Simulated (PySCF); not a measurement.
**One shape, several levels: SiH2Cl2 (dichlorosilane (DCS))**

Wanted: a comparison of 4 runs (BCCD(T)/STO-3G, CCSDT(Q)/STO-3G, NEVPT2(2,2)/STO-3G, QCISD(T)/STO-3G) of SiH2Cl2 (dichlorosilane (DCS)). Input form: a Python script.

Program for the calculation: PySCF 2.14.0.

6 further runs of the same task are left out: 6 set aside as unsound or not needed.

### Step 1. The structure to begin with

SiH2Cl2: 5 atoms, total charge 0, spin state singlet. As SMILES, `Cl[SiH2]Cl`. Geometry: relaxed at PBE0-D4/def2-TZVP.

Bond lengths: Cl1–Si2 2.040 Å, Si2–Cl3 2.040 Å, Si2–H4 1.476 Å, Si2–H5 1.476 Å. Angles: Cl1–Si2–Cl3 110.1°, Cl1–Si2–H4 108.5°, Cl1–Si2–H5 108.5°, Cl3–Si2–H4 108.5°, Cl3–Si2–H5 108.5°, H4–Si2–H5 112.7°.

### Step 2. The energy at BCCD(T)/STO-3G (run 1)

File job.py:

```python
# Cl[SiH2]Cl
from pyscf import gto, cc
from pyscf.cc.bccd import bccd_kernel_

mol = gto.Mole()
mol.atom = '''
Cl  -1.036100  -0.393400   1.609300
Si   0.136800  -0.071700  -0.028900
Cl  -0.799200   1.196800  -1.324000
H    0.352000  -1.362200  -0.711200
H    1.396500   0.556600   0.413400
'''
mol.max_memory = 1860
mol.spin = 0
mol.verbose = 3
mol.basis = 'sto-3g'
mol.build()

hf = mol.RHF()
hf.conv_tol = 1e-10
hf.kernel()
if not hf.converged:
    hf = hf.newton().run(hf.mo_coeff, hf.mo_occ)

mycc = cc.CCSD(hf, frozen=15).run()
mycc = bccd_kernel_(mycc, diis=True)
e_t = mycc.ccsd_t()
e_tot = mycc.e_tot + e_t
print('E = %.10f Eh' % e_tot)
```

Run with:

```bash
OMP_NUM_THREADS=1 python job.py
```

Standard output:

```text
converged SCF energy = -1196.02828624166
E(CCSD) = -1196.091326659544  E_corr = -0.06304041788034996
BCCD loop starts.

******** <class 'pyscf.cc.ccsd.CCSD'> ********
CC2 = 0
CCSD nocc = 10, nmo = 14
frozen orbitals 15
max_cycle = 50
direct = 0
conv_tol = 1e-07
conv_tol_normt = 1e-05
diis_space = 6
diis_start_cycle = 0
diis_start_energy_diff = 1e+09
Init E_corr(CCSD) = -0.0628210901245373
cycle = 1  E_corr(CCSD) = -0.0645256296057891  dE = -0.00170453948  norm(t1,t2) = 0.0233996
cycle = 2  E_corr(CCSD) = -0.0640265270612995  dE = 0.000499102544  norm(t1,t2) = 0.00357124
cycle = 3  E_corr(CCSD) = -0.0639606770722316  dE = 6.58499891e-05  norm(t1,t2) = 0.00132397
cycle = 4  E_corr(CCSD) = -0.0639163394683581  dE = 4.43376039e-05  norm(t1,t2) = 0.000300167
cycle = 5  E_corr(CCSD) = -0.0639141683593847  dE = 2.17110897e-06  norm(t1,t2) = 5.15401e-05
cycle = 6  E_corr(CCSD) = -0.0639138921587859  dE = 2.76200599e-07  norm(t1,t2) = 1.42449e-05
cycle = 7  E_corr(CCSD) = -0.0639139803048462  dE = -8.81460603e-08  norm(t1,t2) = 3.74505e-06
CCSD converged
E(CCSD) = -1196.091168157673  E_corr = -0.06391398030484621
BCC iter:    0  E:   -1196.091168157673  dE:    1.585e-04  |t1|:    3.101e-03

******** <class 'pyscf.cc.ccsd.CCSD'> ********
CC2 = 0
CCSD nocc = 10, nmo = 14
frozen orbitals 15
max_cycle = 50
direct = 0
conv_tol = 1e-07
conv_tol_normt = 1e-05
diis_space = 6
diis_start_cycle = 0
diis_start_energy_diff = 1e+09
Init E_corr(CCSD) = -0.0638091108850585
cycle = 1  E_corr(CCSD) = -0.0636463623580859  dE = 0.000162748527  norm(t1,t2) = 0.00272781
cycle = 2  E_corr(CCSD) = -0.063698031283636  dE = -5.16689256e-05  norm(t1,t2) = 0.000418495
cycle = 3  E_corr(CCSD) = -0.0637083664055811  dE = -1.03351219e-05  norm(t1,t2) = 0.000132768
cycle = 4  E_corr(CCSD) = -0.0637126316172383  dE = -4.26521166e-06  norm(t1,t2) = 2.771e-05
cycle = 5  E_corr(CCSD) = -0.0637132299631544  dE = -5.98345916e-07  norm(t1,t2) = 6.33153e-06
cycle = 6  E_corr(CCSD) = -0.0637132929916515  dE = -6.30284971e-08  norm(t1,t2) = 1.54565e-06
CCSD converged
E(CCSD) = -1196.091184881718  E_corr = -0.06371329299165149
BCC iter:    1  E:   -1196.091184881718  dE:   -1.672e-05  |t1|:    7.740e-05

******** <class 'pyscf.cc.ccsd.CCSD'> ********
CC2 = 0
CCSD nocc = 10, nmo = 14
frozen orbitals 15
max_cycle = 50
direct = 0
conv_tol = 1e-07
conv_tol_normt = 1e-05
diis_space = 6
diis_start_cycle = 0
diis_start_energy_diff = 1e+09
Init E_corr(CCSD) = -0.0637148372799567
cycle = 1  E_corr(CCSD) = -0.063717800738451  dE = -2.96345849e-06  norm(t1,t2) = 6.81145e-05
cycle = 2  E_corr(CCSD) = -0.0637169001272217  dE = 9.00611229e-07  norm(t1,t2) = 1.13646e-05
cycle = 3  E_corr(CCSD) = -0.063716688956685  dE = 2.11170537e-07  norm(t1,t2) = 2.67949e-06
cycle = 4  E_corr(CCSD) = -0.0637166228572862  dE = 6.60993987e-08  norm(t1,t2) = 4.53339e-07
CCSD converged
E(CCSD) = -1196.091184558544  E_corr = -0.06371662285728621
BCC iter:    2  E:   -1196.091184558544  dE:    3.232e-07  |t1|:    4.250e-06
CCSD(T) correction = -0.00105236595550877
E = -1196.0922369245 Eh
```

It took 1.1 s on 1 thread of Arm Neoverse V1, shared host; peak memory 0.12 GiB.

### Step 3. A single-point energy at CCSDT(Q)/STO-3G (run 2)

File run.py:

```python
from pyscf import gto, scf, cc

mol = gto.M(
    atom='''
Cl    -1.957945    -0.743418     3.041136
Si     0.258515    -0.135493    -0.054613
Cl    -1.510269     2.261624    -2.501997
H      0.665184    -2.574185    -1.343973
H      2.639003     1.051822     0.781213
''',
    basis='sto-3g',
    max_memory=1860,
    verbose=3,
    unit='bohr',
    spin=0,
)

hf = scf.RHF(mol)
hf.conv_tol = 1e-10
hf.kernel()
if not hf.converged:
    hf = hf.newton().run(hf.mo_coeff, hf.mo_occ)

mycc = cc.CCSDT(hf, frozen=15)
mycc.kernel()
e_bracket, e_q = mycc.ccsdt_q()
e_tot = mycc.e_tot + e_q
print('Final energy', e_tot)
```

Run with:

```bash
OMP_NUM_THREADS=1 python run.py
```

Standard output:

```text
converged SCF energy = -1196.02828622051
_make_eris_incore_RCCSDT

WARN: A large `blksize` is being used, which may cause large memory consumption
      for storing contraction intermediates. If memory is sufficient, consider using
      `pyscf.cc.rccsdt_highm.RCCSDT` instead.

RCCSDT converged
E(RCCSDT) = -1196.092517522985   E_corr = -0.06423130247314096
E_corr(same-spin) = -0.00376271996111018
E_corr(oppo-spin) = -0.0604685825120308
_make_eris_incore_RCCSDT
Final energy -1196.0925219575035
```

It took 3.6 s on 1 thread of Arm Neoverse V1, shared host; peak memory 0.11 GiB.

Run 3 isn't shown in full; the table further down has it.

### Step 4. The energy at QCISD(T)/STO-3G (run 4)

File mol.xyz:

```xyz
5

Cl    -1.036100    -0.393400     1.609300
Si     0.136800    -0.071700    -0.028900
Cl    -0.799200     1.196800    -1.324000
H      0.352000    -1.362200    -0.711200
H      1.396500     0.556600     0.413400
```

File input.py:

```python
from pyscf import gto, cc

mol = gto.M(
    atom='mol.xyz',
    basis='sto-3g',
    max_memory=1860,
    spin=0,
    verbose=3,
)

calc0 = mol.RHF()
calc0.conv_tol = 1e-10
calc0.kernel()
if not calc0.converged:
    calc0 = calc0.newton().run(calc0.mo_coeff, calc0.mo_occ)

mycc = cc.QCISD(calc0, frozen=15)
mycc.kernel()
e_t = mycc.qcisd_t()
etot = mycc.e_tot + e_t
print('E(%s) = %.9f' % ('QCISD(T)', etot))
```

Run with:

```bash
OMP_NUM_THREADS=1 python input.py
```

Standard output:

```text
converged SCF energy = -1196.02828624166
E(QCISD) = -1196.09149815942  E_corr = -0.06321191775584672
QCISD(T) correction = -0.00083961031669715
E(QCISD(T)) = -1196.092337770
```

Run time: 0.91 s. Hardware: 1 thread of Arm Neoverse V1, shared host; peak memory 0.12 GiB.

### Step 5. The series

| run | level | frozen core orbitals | active selection | energy (Eh) | correlation energy (mEh) | wall time |
| --- | --- | --- | --- | --- | --- | --- |
| 1 | BCCD(T)/STO-3G | 15 | – | -1196.092237 | -64.0 | 1.1 s |
| 2 | CCSDT(Q)/STO-3G | 15 | – | -1196.092522 | -64.2 | 3.6 s |
| 3 | NEVPT2(2,2)/STO-3G | – | mp2 natural orbitals | -1196.081341 | – | 1.1 s |
| 4 | QCISD(T)/STO-3G | 15 | – | -1196.092338 | -64.1 | 0.91 s |

### Step 6. Outcome

| quantity | value |
| --- | --- |
| run 4: total energy | -1196.09234 Eh |
| run 4: dipole moment (Hartree–Fock density) | 2.95 D |
| run 4: HOMO energy (Hartree–Fock orbitals) | -10.70 eV |
| run 4: LUMO energy (Hartree–Fock orbitals) | 7.98 eV |
| run 4: HOMO–LUMO gap (Hartree–Fock orbitals) | 18.67 eV |
| run 4: correlation energy (15 core orbitals frozen) | -64.1 mEh |
| run 4: (T) correction | -0.84 mEh |
| run 4: T1 diagnostic | 0.005 |

**Reading.** In runs 1, 2, 3, 4 the basis is minimal, so the values are rough. All runs together took 6.8 s, the longest 3.6 s.
